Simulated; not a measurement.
**MgHO radical: an energy map over bond length O1–Mg2 and bond length O1–H3**

How does the energy of HMgO, SMILES [OH][Mg], spin multiplicity 2 change over two coordinates at once? A grid of runs gives the map.

Computed with an electronic-structure code. Level: UKS PBE0-D4/def2-TZVP.

### Step 1. The starting structure

SMILES `[OH][Mg]`, 3 atoms, charge 0, spin multiplicity 2.

Atoms are counted from 1 here; the program's logs count them from 0.

Bond lengths: O1–Mg2 1.817 Å, O1–H3 0.968 Å. Angles: Mg2–O1–H3 140.6°.

Geometry (Å):

```
atom    x (Å)    y (Å)    z (Å)
  O1  -0.2600  -0.2915  -0.1783
 Mg2   1.2831   0.0683   0.7110
  H3  -1.0340   0.1583  -0.5459
```

### Step 2. Relaxing the molecule

Input file input.yaml:

```yaml
crystal:
  periodic: [false, false, false]
  atoms:
    - { symbol: O, position_ang: [-0.260037, -0.291493, -0.178296] }
    - { symbol: Mg, position_ang: [1.28309, 0.068267, 0.710954] }
    - { symbol: H, position_ang: [-1.033953, 0.158326, -0.545858] }
magnetization:
  spin_polarized: true
  initial_magnetization: 1
basis:
  gaussian: { orbitals: def2-TZVP }
hamiltonian:
  xc: pbe0
  dispersion: d4
output:
  forces: true
relax:
  f_tol: 0.003
  max_steps: 120
```

The run is started by

```sh
> dft run input.yaml --threads 1 --pin off --max-ram 2560MiB --backend cpu --events-out ev --progress --plain --runs-dir out
```

Output, shortened:

```text
Warning: RAYON_NUM_THREADS=1 ignored (pool sized by the plan → 1); use --threads N
[...]
Functional definition: PBE0
[...]
483 factors; their error is unknown
[...]
mean field -7503.79149164 eV, -275.7592510652 hartree, gradient 2.8e-5 eV, S^2 0.750620; 0 other end points of the search recorded, 0 dependent functions left out
[...]
reference -7503.79152291 eV, -275.7592522144 hartree; 11, 10 occupied and 58, 59 virtual orbitals, 483 factors
relax step   1: F+E_penalty+E_count = -7503.81869262 eV  Δ(F+E_penalty+E_count) = +0.000e0 eV  max|allowed force component| = 6.556e-1 eV/Å  Δτ_max = 0.0000 Å  (29 SCF iters, accepted)
[...]
relax step   3: F+E_penalty+E_count = -7503.82951269 eV  Δ(F+E_penalty+E_count) = -1.867e-3 eV  max|allowed force component| = 5.364e-2 eV/Å  Δτ_max = 0.0077 Å  (30 SCF iters, accepted)
[...]
relax step   5: F+E_penalty+E_count = -7503.83220722 eV  Δ(F+E_penalty+E_count) = -2.695e-3 eV  max|allowed force component| = 4.630e-2 eV/Å  Δτ_max = 0.0302 Å  (31 SCF iters, accepted)
[...]
relax step   7: F+E_penalty+E_count = -7503.83511680 eV  Δ(F+E_penalty+E_count) = -5.961e-4 eV  max|allowed force component| = 1.068e-2 eV/Å  Δτ_max = 0.0386 Å  (30 SCF iters, accepted)
[...]
relax step   9: F+E_penalty+E_count = -7503.83518429 eV  Δ(F+E_penalty+E_count) = -1.544e-5 eV  max|allowed force component| = 4.177e-2 eV/Å  Δτ_max = 0.0180 Å  (30 SCF iters, accepted)
[...]
relax step  10: F+E_penalty+E_count = -7503.83519587 eV  Δ(F+E_penalty+E_count) = -1.158e-5 eV  max|allowed force component| = 1.075e-2 eV/Å  Δτ_max = 0.0026 Å  (25 SCF iters, accepted)
[...]
relax step  11: F+E_penalty+E_count = -7503.83519909 eV  Δ(F+E_penalty+E_count) = -3.217e-6 eV  max|allowed force component| = 3.434e-4 eV/Å  Δτ_max = 0.0026 Å  (24 SCF iters, accepted)
483 factors; their error is unknown
mean field -7503.80796604 eV, -275.7598564881 hartree, gradient 1.5e-5 eV, S^2 0.750593; 1 other end points of the search recorded, 0 dependent functions left out
[...]
reference -7503.80799755 eV, -275.7598576461 hartree; 11, 10 occupied and 58, 59 virtual orbitals, 483 factors
Total energy: -7503.83523060 eV, -275.7608584423 hartree
Atom 0 at    -0.242851    -0.132322    -0.149086 Å, force    -0.000142     0.000296    -0.000041 eV/Å
Atom 1 at     1.300015     0.012187     0.713238 Å, force    -0.000202    -0.000088    -0.000121 eV/Å
Atom 2 at    -1.068063     0.055236    -0.577352 Å, force     0.000343    -0.000208     0.000162 eV/Å
Dipole moment:     0.194112     0.108108     0.119680 e Å
```

Run time: 21 s. Hardware: 1 thread of Arm Neoverse V1, shared host; peak memory 0.13 GiB.

Relaxation path:

```
step  energy from step 1 (eV)  largest force component (eV/Å)
   1                   0.0000                          0.6556
   2                  -0.0090                          0.1814
   3                  -0.0108                          0.0536
   4                  -0.0103                          0.6620
   5                  -0.0135                          0.0463
   6                  -0.0158                          0.1119
   7                  -0.0164                          0.0107
   8                  -0.0165                          0.0044
   9                  -0.0165                          0.0418
  10                  -0.0165                          0.0107
  11                  -0.0165                          0.0003
```

Bonds that changed most:

```
  bond  before (Å)  after (Å)  change (Å)
O1–Mg2       1.817      1.773      -0.044
 O1–H3       0.968      0.948      -0.019
```

### Step 3. The grid

The axes are (1) bond length O1–Mg2: 15 values from 1.525 to 2.483 Å; (2) bond length O1–H3: 15 values from 0.797 to 1.233 Å.

Nothing else is relaxed (all other coordinates rigid). Energies count from the relaxed molecule at the same level.

Of the runs on the grid, 3 are shown in the steps below; the others differ only in the two coordinates.

### Step 4. The run at bond length O1–Mg2 = 2.072 Å, bond length O1–H3 = 0.953 Å

Input file input.yaml:

```yaml
crystal:
  periodic: [false, false, false]
  atoms:
    - { symbol: O, position_ang: [-0.242851, -0.132322, -0.149086] }
    - { symbol: Mg, position_ang: [1.559805, 0.036519, 0.858438] }
    - { symbol: H, position_ang: [-1.072019, 0.056135, -0.579405] }
magnetization:
  spin_polarized: true
  initial_magnetization: 1
basis:
  gaussian: { orbitals: def2-TZVP }
hamiltonian:
  xc: pbe0
  dispersion: d4
output:
  forces: true
```

The run is started by

```sh
> dft run input.yaml --threads 1 --pin off --max-ram 2560MiB --backend cpu --events-out ev --progress --plain --runs-dir out
```

Output, shortened:

```text
Warning: RAYON_NUM_THREADS=1 ignored (pool sized by the plan → 1); use --threads N
[...]
Functional definition: PBE0
[...]
483 factors; their error is unknown
[...]
mean field -7503.22182028 eV, -275.7383160290 hartree, gradient 1.0e-5 eV, S^2 0.750978; 0 other end points of the search recorded, 0 dependent functions left out
[...]
reference -7503.22184944 eV, -275.7383171005 hartree; 11, 10 occupied and 58, 59 virtual orbitals, 483 factors
Total energy: -7503.24820034 eV, -275.7392854781 hartree
Atom 0 at    -0.242851    -0.132322    -0.149086 Å, force     2.561923    -0.014345     1.400245 eV/Å
Atom 1 at     1.559805     0.036519     0.858438 Å, force    -2.699705    -0.158810    -1.497192 eV/Å
Atom 2 at    -1.072019     0.056135    -0.579405 Å, force     0.137782     0.173155     0.096947 eV/Å
Dipole moment:     0.476311     0.123493     0.276030 e Å
```

Run time: 1.6 s. Hardware: 1 thread of Arm Neoverse V1, shared host; peak memory 0.12 GiB.

Energy on the map's scale: 13.5 kcal/mol.

### Step 5. Point bond length O1–Mg2 = 2.141 Å, bond length O1–H3 = 1.202 Å

Input file input.yaml:

```yaml
crystal:
  periodic: [false, false, false]
  atoms:
    - { symbol: O, position_ang: [-0.242851, -0.132322, -0.149086] }
    - { symbol: Mg, position_ang: [1.619836, 0.042142, 0.89199] }
    - { symbol: H, position_ang: [-1.288664, 0.105375, -0.691839] }
magnetization:
  spin_polarized: true
  initial_magnetization: 1
basis:
  gaussian: { orbitals: def2-TZVP }
hamiltonian:
  xc: pbe0
  dispersion: d4
output:
  forces: true
```

The run is started by

```sh
> dft run input.yaml --threads 1 --pin off --max-ram 2560MiB --backend cpu --events-out ev --progress --plain --runs-dir out
```

Output, shortened:

```text
Warning: RAYON_NUM_THREADS=1 ignored (pool sized by the plan → 1); use --threads N
[...]
Functional definition: PBE0
[...]
483 factors; their error is unknown
[...]
mean field -7501.95880809 eV, -275.6919011872 hartree, gradient 5.4e-5 eV, S^2 0.751442; 0 other end points of the search recorded, 0 dependent functions left out
[...]
reference -7501.95883677 eV, -275.6919022408 hartree; 11, 10 occupied and 58, 59 virtual orbitals, 483 factors
Total energy: -7501.98651758 eV, -275.6929194921 hartree
Atom 0 at    -0.242851    -0.132322    -0.149086 Å, force    -2.773462     1.102987    -1.380557 eV/Å
Atom 1 at     1.619836     0.042142     0.891990 Å, force    -2.742163    -0.110325    -1.514395 eV/Å
Atom 2 at    -1.288664     0.105375    -0.691839 Å, force     5.515625    -0.992662     2.894952 eV/Å
Dipole moment:     0.522967     0.129124     0.302264 e Å
```

It took 1.5 s on 1 thread of Arm Neoverse V1, shared host; peak memory 0.12 GiB.

Energy on the map's scale: 42.6 kcal/mol.

### Step 6. The run at bond length O1–Mg2 = 1.799 Å, bond length O1–H3 = 0.953 Å

Input file input.yaml:

```yaml
crystal:
  periodic: [false, false, false]
  atoms:
    - { symbol: O, position_ang: [-0.242851, -0.132322, -0.149086] }
    - { symbol: Mg, position_ang: [1.322293, 0.014273, 0.72569] }
    - { symbol: H, position_ang: [-1.072019, 0.056135, -0.579405] }
magnetization:
  spin_polarized: true
  initial_magnetization: 1
basis:
  gaussian: { orbitals: def2-TZVP }
hamiltonian:
  xc: pbe0
  dispersion: d4
output:
  forces: true
```

The run is started by

```sh
> dft run input.yaml --threads 1 --pin off --max-ram 2560MiB --backend cpu --events-out ev --progress --plain --runs-dir out
```

Output, shortened:

```text
Warning: RAYON_NUM_THREADS=1 ignored (pool sized by the plan → 1); use --threads N
[...]
Functional definition: PBE0
[...]
483 factors; their error is unknown
[...]
mean field -7503.80094221 eV, -275.7595983674 hartree, gradient 1.1e-5 eV, S^2 0.750619; 0 other end points of the search recorded, 0 dependent functions left out
[...]
reference -7503.80097351 eV, -275.7595995175 hartree; 11, 10 occupied and 58, 59 virtual orbitals, 483 factors
Total energy: -7503.82811868 eV, -275.7605970841 hartree
Atom 0 at    -0.242851    -0.132322    -0.149086 Å, force     0.217848     0.058073     0.126444 eV/Å
Atom 1 at     1.322293     0.014273     0.725690 Å, force    -0.436379    -0.029628    -0.242498 eV/Å
Atom 2 at    -1.072019     0.056135    -0.579405 Å, force     0.218531    -0.028445     0.116054 eV/Å
Dipole moment:     0.216452     0.109766     0.132113 e Å
```

It took 1.6 s on 1 thread of Arm Neoverse V1, shared host; peak memory 0.12 GiB.

Energy on the map's scale: 0.16 kcal/mol.

### Step 7. The map

225 points were computed. Energies in kcal/mol, from the relaxed molecule at the same level:

```csv
"bond length O1–H3 (Å) ↓, bond length O1–Mg2 (Å) →",1.525,1.594,1.662,1.730,1.799,1.867,1.936,2.004,2.072,2.141,2.209,2.278,2.346,2.414,2.483
1.233,53.0,40.5,33.5,30.3,29.8,31.3,34.2,38.0,42.4,47.2,52.1,57.2,62.1,66.9,71.3
1.202,48.3,35.8,28.8,25.6,25.1,26.6,29.6,33.4,37.8,42.6,47.6,52.7,57.7,62.4,66.9
1.171,43.7,31.2,24.2,21.0,20.6,22.1,25.0,28.9,33.3,38.2,43.2,48.4,53.3,58.1,62.6
1.139,39.2,26.7,19.7,16.5,16.1,17.6,20.6,24.5,28.9,33.8,38.9,44.1,49.1,53.9,58.5
1.108,35.2,22.6,15.6,12.5,12.0,13.6,16.6,20.5,25.0,29.9,35.0,40.2,45.2,50.1,54.7
1.077,31.5,18.9,11.9,8.8,8.4,10.0,13.0,16.9,21.4,26.4,31.5,36.7,41.8,46.7,51.3
1.046,28.3,15.7,8.7,5.6,5.2,6.8,9.8,13.8,18.3,23.3,28.4,33.7,38.8,43.8,48.4
1.015,25.8,13.2,6.2,3.0,2.7,4.3,7.3,11.3,15.9,20.9,26.0,31.3,36.5,41.5,46.2
0.984,24.0,11.4,4.4,1.3,0.9,2.6,5.6,9.6,14.2,19.3,24.4,29.7,34.9,39.9,44.7
0.953,23.2,10.6,3.6,0.5,0.2,1.8,4.9,8.9,13.5,18.6,23.8,29.2,34.4,39.4,44.2
0.921,23.7,11.1,4.1,1.0,0.7,2.4,5.5,9.5,14.1,19.2,24.5,29.8,35.1,40.2,45.0
0.890,25.8,13.2,6.2,3.1,2.7,4.4,7.6,11.6,16.3,21.4,26.7,32.1,37.3,42.4,47.3
0.859,29.7,17.1,10.1,7.0,6.7,8.4,11.6,15.6,20.3,25.5,30.7,36.1,41.4,46.6,51.5
0.828,35.9,23.3,16.3,13.2,12.9,14.7,17.8,21.9,26.6,31.8,37.1,42.5,47.8,53.0,58.0
0.797,45.0,32.4,25.4,22.3,22.0,23.8,27.0,31.1,35.8,41.0,46.3,51.8,57.1,62.3,67.3
```

The largest force on an atom (eV/Å) at each point:

```
bond length O1–H3 (Å) ↓, bond length O1–Mg2 (Å) →  1.525  1.594  1.662  1.730  1.799  1.867  1.936  2.004  2.072  2.141  2.209  2.278  2.346  2.414  2.483
                                            1.233   16.4   12.5    9.7    7.7    6.6    6.6    6.6    6.5    6.5    6.5    6.4    6.4    6.3    6.3    6.2
                                            1.202   16.3   12.3    9.5    7.5    6.5    6.4    6.4    6.4    6.3    6.3    6.3    6.2    6.2    6.1    6.1
                                            1.171   16.0   12.1    9.3    7.3    6.2    6.2    6.2    6.1    6.1    6.1    6.0    6.0    6.0    5.9    5.8
                                            1.139   15.7   11.8    9.0    6.9    5.9    5.9    5.8    5.8    5.8    5.7    5.7    5.6    5.6    5.6    5.5
                                            1.108   15.3   11.3    8.5    6.5    5.4    5.4    5.4    5.3    5.3    5.3    5.2    5.2    5.1    5.1    5.0
                                            1.077   14.7   10.7    7.9    5.8    4.8    4.8    4.8    4.7    4.7    4.7    4.6    4.6    4.5    4.5    4.4
                                            1.046   13.9    9.9    7.1    5.1    4.0    4.0    4.0    3.9    3.9    3.9    3.8    3.8    3.8    3.7    3.7
                                            1.015   13.0    9.0    6.1    4.1    3.0    3.0    3.0    3.0    3.1    3.2    3.3    3.3    3.2    3.1    2.8
                                            0.984   11.8    7.7    4.9    2.8    1.8    1.8    2.3    2.8    3.1    3.3    3.3    3.3    3.3    3.1    2.9
                                            0.953   10.3    6.2    3.4    1.3    0.5    1.6    2.3    2.8    3.1    3.3    3.4    3.4    3.3    3.1    3.0
                                            0.921   10.1    6.0    3.1    1.7    2.2    3.3    4.0    4.6    4.9    5.1    5.2    5.2    5.2    5.1    5.0
                                            0.890   10.1    6.0    4.1    4.1    4.6    5.7    6.4    6.9    7.3    7.5    7.6    7.6    7.6    7.5    7.4
                                            0.859   10.1    7.0    7.0    7.0    7.5    8.6    9.3    9.8   10.2   10.4   10.5   10.5   10.5   10.4   10.3
                                            0.828   10.6   10.5   10.6   10.6   11.1   12.2   12.9   13.4   13.8   14.0   14.1   14.1   14.1   14.0   13.9
                                            0.797   14.9   14.9   14.9   15.0   15.5   16.6   17.3   17.8   18.2   18.4   18.5   18.5   18.5   18.4   18.3
```

### Step 8. What came out

| quantity | value |
| --- | --- |
| lowest point | bond length O1–Mg2 = 1.799 Å, bond length O1–H3 = 0.953 Å, 0.16 kcal/mol |
| highest computed point | bond length O1–Mg2 = 2.483 Å, bond length O1–H3 = 1.233 Å, 71.1 kcal/mol above the lowest |
| largest force on an atom (eV/Å) | 0.5 at bond length O1–Mg2 = 1.799 Å, bond length O1–H3 = 0.953 Å to 18.5 at bond length O1–Mg2 = 2.278 Å, bond length O1–H3 = 0.797 Å; 0.5 at the lowest point |
| time for the whole task | 7.1 min on 1 thread, shared host |

**Reading.** The lowest computed point is at bond length O1–Mg2 = 1.799 Å, bond length O1–H3 = 0.953 Å, 0.16 kcal/mol from the relaxed molecule at the same level. It is the only kind of minimum in the scanned range. The highest computed point, bond length O1–Mg2 = 2.483 Å, bond length O1–H3 = 1.233 Å, lies 71.1 kcal/mol above the lowest. Round the minimum the two coordinates are nearly uncoupled.
